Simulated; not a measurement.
Input:

Input:
```yaml
crystal:
  periodic: [false, false, false]
  atoms:
    - {symbol: C, position_ang: [1.31060113, 0.01504024, 0.00000187]}
    - {symbol: C, position_ang: [0.00000000, -0.00000000, -0.00000000]}
    - {symbol: C, position_ang: [-1.31060113, -0.01504024, -0.00000187]}
    - {symbol: H, position_ang: [1.87750632, -0.40569906, -0.83203234]}
    - {symbol: H, position_ang: [1.86769925, 0.44867841, 0.83203769]}
    - {symbol: H, position_ang: [-1.87662651, 0.32924458, -0.86704697]}
    - {symbol: H, position_ang: [-1.86857905, -0.37222393, 0.86704163]}
basis:
  gaussian:
    orbitals: def2-SVP
hamiltonian:
  xc: {name: PBE0}
total_charge: 1
magnetization: {spin_polarized: true, initial_magnetization: 1}
```

**Question.** What final total energy does it print?

**Answer.** -116.07362 Eh (PBE0/def2-SVP). The basis has 62 functions.
